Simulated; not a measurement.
**Nudged elastic band run: C5H8O**

Input file:

```yaml
crystal:
  periodic: [false, false, false]
  atoms:
    - { symbol: C, position_ang: [-1.17995, -1.505965, 2.088928] }
    - { symbol: C, position_ang: [-0.512953, -1.099714, 0.861357] }
    - { symbol: C, position_ang: [0.044167, -0.776868, -0.168111] }
    - { symbol: C, position_ang: [0.732004, -0.347253, -1.383562] }
    - { symbol: O, position_ang: [1.482524, 0.88001, -1.228435] }
    - { symbol: C, position_ang: [0.655125, 2.021883, -0.934332] }
    - { symbol: H, position_ang: [-0.523176, -2.116286, 2.718753] }
    - { symbol: H, position_ang: [-2.079126, -2.095531, 1.876501] }
    - { symbol: H, position_ang: [-1.489319, -0.63585, 2.678972] }
    - { symbol: H, position_ang: [1.476057, -1.087402, -1.691263] }
    - { symbol: H, position_ang: [0.006467, -0.234728, -2.205768] }
    - { symbol: H, position_ang: [0.123689, 1.896611, 0.016938] }
    - { symbol: H, position_ang: [-0.079655, 2.197521, -1.733223] }
    - { symbol: H, position_ang: [1.331246, 2.87437, -0.868055] }
basis:
  gaussian: { orbitals: "6-31G" }
hamiltonian:
  xc: pbe0
  dispersion: d4
neb:
  order_check: false
  images: 5
  f_tol: 0.03
  max_iterations: 54
  final_atoms:
    - { symbol: C, position_ang: [-1.17936887, -1.50520788, 2.0880302] }
    - { symbol: C, position_ang: [-0.49817361, -1.1027081, 0.86713651] }
    - { symbol: C, position_ang: [0.07137317, -0.77953773, -0.15555133] }
    - { symbol: C, position_ang: [0.77103602, -0.34832412, -1.36345913] }
    - { symbol: O, position_ang: [1.48172767, 0.90243667, -1.21201292] }
    - { symbol: C, position_ang: [0.61481913, 2.02331979, -0.95246486] }
    - { symbol: H, position_ang: [-0.63908481, -2.30777299, 2.60247772] }
    - { symbol: H, position_ang: [-2.1933198, -1.86583717, 1.88089608] }
    - { symbol: H, position_ang: [-1.26486775, -0.66553578, 2.78718672] }
    - { symbol: H, position_ang: [1.54146026, -1.07037426, -1.64694823] }
    - { symbol: H, position_ang: [0.05863876, -0.26828547, -2.20092002] }
    - { symbol: H, position_ang: [0.07030956, 1.89855506, -0.00825421] }
    - { symbol: H, position_ang: [-0.11061033, 2.16254435, -1.76731196] }
    - { symbol: H, position_ang: [1.26316061, 2.89752563, -0.89010456] }
  initial_path:
    images:
      - { positions_ang: [[-1.17995, -1.505965, 2.088928], [-0.512953, -1.099714, 0.861357], [0.044167, -0.776868, -0.168111], [0.732004, -0.347253, -1.383562], [1.482524, 0.88001, -1.228435], [0.655125, 2.021883, -0.934332], [-0.523176, -2.116286, 2.718753], [-2.079126, -2.095531, 1.876501], [-1.489319, -0.63585, 2.678972], [1.476057, -1.087402, -1.691263], [0.006467, -0.234728, -2.205768], [0.123689, 1.896611, 0.016938], [-0.079655, 2.197521, -1.733223], [1.331246, 2.87437, -0.868055]] }
      - { positions_ang: [[-1.14746636, -1.57567516, 2.130026], [-0.51028053, -1.13723473, 0.89558503], [0.0260729, -0.79348338, -0.13210918], [0.73360031, -0.34759645, -1.35153495], [1.46516993, 0.85875362, -1.17637159], [0.64350375, 2.01693562, -0.95155736], [-0.487137, -2.17310381, 2.74124503], [-2.00531836, -1.83242319, 1.63741373], [-1.47020657, -0.69291016, 2.74101098], [1.43831965, -1.10010116, -1.66577833], [-0.02200824, -0.22160037, -2.15712342], [0.06305974, 1.91307313, -0.03131314], [-0.04505819, 2.18561634, -1.80094382], [1.30484896, 2.8705477, -0.84984899]] }
      - { positions_ang: [[-1.11498272, -1.64538532, 2.171124], [-0.50760806, -1.17475547, 0.92981305], [0.00797881, -0.81009875, -0.09610736], [0.73519662, -0.34793991, -1.3195079], [1.44781585, 0.83749724, -1.12430817], [0.6318825, 2.01198825, -0.96878271], [-0.45109799, -2.22992162, 2.76373706], [-1.93151072, -1.56931538, 1.39832646], [-1.45109413, -0.74997032, 2.80304996], [1.40058231, -1.11280033, -1.64029366], [-0.05048348, -0.20847274, -2.10847885], [0.00243048, 1.92953526, -0.07956427], [-0.01046137, 2.17371169, -1.86866463], [1.27845191, 2.8667254, -0.83164298]] }
      - { positions_ang: [[-1.08249909, -1.71509548, 2.212222], [-0.5049356, -1.2122762, 0.96404108], [-0.01011529, -0.82671413, -0.06010554], [0.73679293, -0.34828336, -1.28748084], [1.43046178, 0.81624086, -1.07224476], [0.62026125, 2.00704087, -0.98600807], [-0.41505899, -2.28673943, 2.78622909], [-1.85770307, -1.30620757, 1.15923919], [-1.4319817, -0.80703048, 2.86508894], [1.36284496, -1.12549949, -1.61480899], [-0.07895873, -0.19534511, -2.05983427], [-0.05819878, 1.9459974, -0.12781541], [0.02413544, 2.16180703, -1.93638545], [1.25205487, 2.86290309, -0.81343697]] }
      - { positions_ang: [[-1.11478901, -1.64513295, 2.17082474], [-0.5026816, -1.1757535, 0.93173955], [0.01704753, -0.81098866, -0.0919208], [0.74820729, -0.34829695, -1.31280694], [1.44755041, 0.84497279, -1.11883414], [0.61844721, 2.01246718, -0.974827], [-0.48973426, -2.29375062, 2.72497863], [-1.96957532, -1.49275077, 1.39979148], [-1.37627705, -0.75986558, 2.83912153], [1.42238339, -1.10712441, -1.62552207], [-0.0330929, -0.21965856, -2.10686285], [-0.01536267, 1.93018328, -0.08796167], [-0.02077982, 2.1620528, -1.88002762], [1.25575678, 2.87444394, -0.83899283]] }
      - { positions_ang: [[-1.14707894, -1.57517041, 2.12942747], [-0.50042761, -1.1392308, 0.89943803], [0.04421035, -0.7952632, -0.12373607], [0.75962166, -0.34831053, -1.33813304], [1.46463904, 0.87370473, -1.16542353], [0.61663317, 2.01789349, -0.96364593], [-0.56440954, -2.3007618, 2.66372818], [-2.08144756, -1.67929397, 1.64034378], [-1.3205724, -0.71270068, 2.81315413], [1.48192182, -1.08874933, -1.63623515], [0.01277293, -0.24397202, -2.15389144], [0.02747345, 1.91436917, -0.04810794], [-0.06569507, 2.16229857, -1.82366979], [1.25945869, 2.88598478, -0.8645487]] }
      - { positions_ang: [[-1.17936887, -1.50520788, 2.0880302], [-0.49817361, -1.1027081, 0.86713651], [0.07137317, -0.77953773, -0.15555133], [0.77103602, -0.34832412, -1.36345913], [1.48172767, 0.90243667, -1.21201292], [0.61481913, 2.02331979, -0.95246486], [-0.63908481, -2.30777299, 2.60247772], [-2.1933198, -1.86583717, 1.88089608], [-1.26486775, -0.66553578, 2.78718672], [1.54146026, -1.07037426, -1.64694823], [0.05863876, -0.26828547, -2.20092002], [0.07030956, 1.89855506, -0.00825421], [-0.11061033, 2.16254435, -1.76731196], [1.26316061, 2.89752563, -0.89010456]] }
```

Command:

```bash
$ dft run input.yaml --threads 1 --pin off --max-ram 2048MiB --backend cpu --events-out ev --progress --plain --runs-dir out
```

Output, in part (warnings, iteration lines, the closing report on the highest movable image, with atoms numbered from 0):

```
NEB end point (image 0): max|allowed force component| = 1.118e-2 eV/Å (the criterion of neb.relax_end_points is 1.000e-2)
NEB end point (image 6): max|allowed force component| = 1.598e-2 eV/Å (the criterion of neb.relax_end_points is 1.000e-2)
NEB iter   1: max|band force component| = 5.749e0 eV/Å  barrier→ = 4.2216 eV  barrier← = 4.2217 eV  Δτ_max = 0.2000 Å  (177 SCF iters)
NEB iter   2: max|band force component| = 3.403e0 eV/Å  barrier→ = 2.3284 eV  barrier← = 2.3285 eV  Δτ_max = 0.2000 Å  (146 SCF iters)
NEB iter   3: max|band force component| = 2.778e0 eV/Å  barrier→ = 1.2466 eV  barrier← = 1.2467 eV  Δτ_max = 0.1990 Å  (151 SCF iters)
NEB iter   4: max|band force component| = 2.640e0 eV/Å  barrier→ = 0.5167 eV  barrier← = 0.5168 eV  Δτ_max = 0.1981 Å  (153 SCF iters)
NEB iter   5: max|band force component| = 9.265e-1 eV/Å  barrier→ = 0.1262 eV  barrier← = 0.1263 eV  Δτ_max = 0.1968 Å  (151 SCF iters)
NEB iter   6: max|band force component| = 2.573e-1 eV/Å  barrier→ = 0.0314 eV  barrier← = 0.0315 eV  CI = image 3  Δτ_max = 0.0696 Å  (148 SCF iters)
NEB iter   7: max|band force component| = 2.173e-1 eV/Å  barrier→ = 0.0200 eV  barrier← = 0.0201 eV  CI = image 3  Δτ_max = 0.0732 Å  (145 SCF iters)
NEB iter   8: max|band force component| = 1.499e-1 eV/Å  barrier→ = 0.0131 eV  barrier← = 0.0132 eV  CI = image 3  Δτ_max = 0.1674 Å  (150 SCF iters)
NEB iter   9: max|band force component| = 2.167e-1 eV/Å  barrier→ = 0.0145 eV  barrier← = 0.0146 eV  CI = image 3  Δτ_max = 0.0843 Å  (146 SCF iters)
NEB iter  10: max|band force component| = 1.892e-1 eV/Å  barrier→ = 0.0069 eV  barrier← = 0.0070 eV  CI = image 3  Δτ_max = 0.0843 Å  (139 SCF iters)
NEB iter  11: max|band force component| = 1.194e-1 eV/Å  barrier→ = 0.0032 eV  barrier← = 0.0033 eV  CI = image 3  Δτ_max = 0.1248 Å  (140 SCF iters)
NEB iter  12: max|band force component| = 1.095e-1 eV/Å  barrier→ = 0.0015 eV  barrier← = 0.0016 eV  CI = image 3  Δτ_max = 0.0953 Å  (151 SCF iters)
NEB iter  13: max|band force component| = 1.330e-1 eV/Å  barrier→ = 0.0042 eV  barrier← = 0.0043 eV  CI = image 3  Δτ_max = 0.1244 Å  (151 SCF iters)
NEB iter  14: max|band force component| = 5.683e-2 eV/Å  barrier→ = 0.0002 eV  barrier← = 0.0003 eV  CI = image 3  Δτ_max = 0.0494 Å  (152 SCF iters)
NEB iter  15: max|band force component| = 3.985e-1 eV/Å  barrier→ = -0.0001 eV  barrier← = 0.0000 eV  CI = image 1  Δτ_max = 0.1674 Å  (139 SCF iters)
NEB iter  16: max|band force component| = 2.617e-1 eV/Å  barrier→ = 0.0013 eV  barrier← = 0.0014 eV  CI = image 3  Δτ_max = 0.0379 Å  (143 SCF iters)
NEB iter  17: max|band force component| = 5.113e-2 eV/Å  barrier→ = 0.0001 eV  barrier← = 0.0002 eV  CI = image 3  Δτ_max = 0.0274 Å  (131 SCF iters)
NEB iter  18: max|band force component| = 4.039e-1 eV/Å  barrier→ = -0.0000 eV  barrier← = 0.0001 eV  CI = image 1  Δτ_max = 0.1980 Å  (131 SCF iters)
NEB iter  19: max|band force component| = 4.081e-1 eV/Å  barrier→ = 0.0011 eV  barrier← = 0.0012 eV  CI = image 3  Δτ_max = 0.0617 Å  (139 SCF iters)
NEB iter  20: max|band force component| = 4.866e-2 eV/Å  barrier→ = 0.0001 eV  barrier← = 0.0002 eV  CI = image 3  Δτ_max = 0.0149 Å  (133 SCF iters)
NEB iter  21: max|band force component| = 3.017e-2 eV/Å  barrier→ = 0.0000 eV  barrier← = 0.0001 eV  CI = image 3  Δτ_max = 0.0055 Å  (112 SCF iters)
NEB iter  22: max|band force component| = 1.472e-1 eV/Å  barrier→ = -0.0000 eV  barrier← = 0.0001 eV  CI = image 1  Δτ_max = 0.0405 Å  (102 SCF iters)
NEB iter  23: max|band force component| = 8.257e-3 eV/Å  barrier→ = -0.0000 eV  barrier← = 0.0001 eV  CI = image 1  Δτ_max = 0.0000 Å  (266 SCF iters)
Total energy: -7349.60782365 eV, -270.0931057759 hartree
Atom 0 at    -1.181948    -1.501487     2.087309 Å, force    -0.000479    -0.000179     0.001132 eV/Å
Atom 1 at    -0.508099    -1.099922     0.862066 Å, force     0.000865     0.000498    -0.001810 eV/Å
Atom 2 at     0.052966    -0.779051    -0.165963 Å, force     0.000016    -0.000930    -0.000096 eV/Å
Atom 3 at     0.743703    -0.349840    -1.379662 Å, force    -0.001092    -0.000257     0.000221 eV/Å
Atom 4 at     1.483426     0.883906    -1.225086 Å, force     0.000226     0.001288     0.000346 eV/Å
Atom 5 at     0.645392     2.019674    -0.936455 Å, force     0.000252     0.000929     0.000176 eV/Å
Atom 6 at    -0.550714    -2.158719     2.695708 Å, force    -0.000257     0.000146     0.000110 eV/Å
Atom 7 at    -2.112342    -2.039242     1.872044 Å, force     0.000023     0.000124     0.000187 eV/Å
Atom 8 at    -1.439976    -0.630657     2.700561 Å, force    -0.000012    -0.000184     0.000032 eV/Å
Atom 9 at     1.495288    -1.084895    -1.680680 Å, force    -0.000012    -0.000039    -0.000182 eV/Å
Atom 10 at     0.021366    -0.246838    -2.206191 Å, force     0.000140    -0.000518     0.000069 eV/Å
Atom 11 at     0.112967     1.893292     0.014103 Å, force     0.000139    -0.000511    -0.000156 eV/Å
Atom 12 at    -0.088990     2.186625    -1.737603 Å, force    -0.000035    -0.000455    -0.000067 eV/Å
Atom 13 at     1.314059     2.877953    -0.871450 Å, force     0.000227     0.000089     0.000038 eV/Å
Dipole moment:    -0.419516    -0.047791     0.159858 e Å
```

It converged. The highest image is an end point: on this band no image between the ends rises above it. Limits of this set-up: no polarisation functions.

Final band:

```json
{"image": "0", "path coordinate (Å)": "0.00", "energy (kcal/mol)": "0.0"}
{"image": "1", "path coordinate (Å)": "0.11", "energy (kcal/mol)": "0.0"}
{"image": "2", "path coordinate (Å)": "0.19", "energy (kcal/mol)": "0.0"}
{"image": "3", "path coordinate (Å)": "0.26", "energy (kcal/mol)": "0.0"}
{"image": "4", "path coordinate (Å)": "0.34", "energy (kcal/mol)": "0.0"}
{"image": "5", "path coordinate (Å)": "0.41", "energy (kcal/mol)": "0.0"}
{"image": "6", "path coordinate (Å)": "0.49", "energy (kcal/mol)": "0.0"}
```

Time of the run: 14 min on 1 thread of Arm Neoverse N1, on a shared host, peak memory 0.18 GiB.
